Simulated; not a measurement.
**Structure relaxation of B₂C₃**

Level of theory: DFT PBE, scalar-relativistic, plane waves, PAW.

The start puts B₂C₃ on the sites of a reported Th3Ga2 cell (P4/mbm, No. 127), with B in place of Ga, C in place of Th, at a guessed volume.

Input of the last, converged step (default PAW datasets):

```yaml
crystal:
  lattice:
    - [5.1655123107, 0.0, 0.0]
    - [0.0, 5.1655123107, 0.0]
    - [0.0, 0.0, 2.8133030378]
  atoms:
    - { symbol: B, position: [0.3119943268, 0.8119943268, 0.0] }
    - { symbol: B, position: [0.1880056732, 0.3119943268, 0.0] }
    - { symbol: B, position: [0.6880056732, 0.1880056732, 0.0] }
    - { symbol: B, position: [0.8119943268, 0.6880056732, 0.0] }
    - { symbol: C, position: [0.0, 0.0, 0.0] }
    - { symbol: C, position: [0.5, 0.5, 0.0] }
    - { symbol: C, position: [0.4055532423, 0.9055532423, 0.5] }
    - { symbol: C, position: [0.0944467577, 0.4055532423, 0.5] }
    - { symbol: C, position: [0.5944467577, 0.0944467577, 0.5] }
    - { symbol: C, position: [0.9055532423, 0.5944467577, 0.5] }
basis:
  ecutwfc: 420
kpoints:
  mp_grid: { grid: [8, 8, 14] }
hamiltonian:
  xc: pbe
scf:
  occupations: { method: gaussian, width: 0.1 }
output:
  forces: true
  stress: true
  eigenvalues: true
relax:
  adjacent_minimum: "off"
  f_tol: 0.01
  max_steps: 80
  cell: { stress_tol: 0.05 }
```

Launched as:

```bash
dft run input.yaml --threads 1 --pin off --max-ram 2560MiB --backend cpu --events-out ev --progress --plain --runs-dir out
```

The run took 47 s on 1 thread of Arm Neoverse V2 (shared host), peak memory 0.47 GiB.

End of the output:

```
SCF converged after 7 iterations
Free energy (F): -2116.254087 eV
Harris-Foulkes:  -2116.254087 eV  (|F-HF|=4.55e-13)
Internal energy: -2116.239247 eV  (E = F + TS)
E sigma→0 (E₀):  -2116.246667 eV
Entropy (-TS):   -0.014840 eV (-1.484 meV/atom)
Fermi energy:    8.781855 eV
--- Per-component energies (eV) ---
  E_band       = 66.530628
  E_kinetic    = 711.303573
  E_local      = -597.676201  (includes V_loc(G=0)·N_el)
  E_nonlocal   = 213.961363
  E_hartree    = 143.698530
  E_xc         = -410.859131
  E_vxc        = -501.880004  (∫ρ·V_xc dr)
  E_paw        = -906.471250  (= ΣΔE_a)
  E_vpaw       = -46.575190  (= ΣTr[D̂ρ^β])
  E_aug_tail   = 0.000026  (compensation charges beyond the density's cutoff)
  E_ewald      = -1270.196158
  E_smearing   = -0.014840  (= −TS)
  E_closure    =  0.000000  (closes the sum)
  Σ components = -2116.254087   (vs F -2116.254087, Δ=0.00e0)
--- Forces (eV/Å), atoms counted from 1 ---
  atom   1  B      0.00140022     0.00140022     0.00000000
  atom   2  B     -0.00140022     0.00140022     0.00000000
  atom   3  B     -0.00140022    -0.00140022     0.00000000
  atom   4  B      0.00140022    -0.00140022     0.00000000
  atom   5  C      0.00000000     0.00000000     0.00000000
  atom   6  C      0.00000000     0.00000000     0.00000000
  atom   7  C     -0.00627688    -0.00627688     0.00000000
  atom   8  C      0.00627688    -0.00627688     0.00000000
  atom   9  C      0.00627688     0.00627688     0.00000000
  atom  10  C     -0.00627688     0.00627688     0.00000000
  max |Σ_I F_I| component: 2.26e-17 eV/Å
--- Stress (GPa, compression-positive) ---
        0.018479       0.000000       0.000000
        0.000000       0.018479       0.000000
        0.000000       0.000000      -0.015130
  P = ⅓ Tr σ = 0.0073 GPa (0.073 kbar)
--- Relaxed structure (3 steps of the walk, 3 accepted, 1 SCFs on fresh bases) ---
  F+E_penalty+E_count = -2116.25408750 eV   max|allowed force component| = 6.277e-3 eV/Å   (the final SCF, on the basis selected at the relaxed cell)
  cell:  # Å, volume = 75.1998 Å³
    - [5.170397, 0.000000, 0.000000]
    - [0.000000, 5.170397, 0.000000]
    - [0.000000, 0.000000, 2.812993]
  atoms:
    - { symbol: B, position: [0.312199, 0.812199, 0.000000] }
    - { symbol: B, position: [0.187801, 0.312199, 0.000000] }
    - { symbol: B, position: [0.687801, 0.187801, 0.000000] }
    - { symbol: B, position: [0.812199, 0.687801, 0.000000] }
    - { symbol: C, position: [0.000000, 0.000000, 0.000000] }
    - { symbol: C, position: [0.500000, 0.500000, 0.000000] }
    - { symbol: C, position: [0.405612, 0.905612, 0.5] }
    - { symbol: C, position: [0.094388, 0.405612, 0.5] }
    - { symbol: C, position: [0.594388, 0.094388, 0.5] }
    - { symbol: C, position: [0.905612, 0.594388, 0.5] }
```

Absolute energies hang on the potentials; compare differences alone.

The result has space group P4/mbm (No. 127). Around B lie 2 C at 1.56 Å and 2 C at 1.88 Å; C on Wyckoff site a (2 atoms of the primitive cell) has 4 B at 1.88 Å; C on Wyckoff site h (4 atoms of the primitive cell) is coordinated by 1 C at 1.38 Å and 2 B at 1.56 Å.

Against the elements it lies at 1.31 eV/atom. Energies over the elements count from the elements' standard structures at the same level, with no empirical corrections.

For metals, differences of a few meV/atom aren't resolved.

A structure relaxed within its symmetry needn't be a true minimum.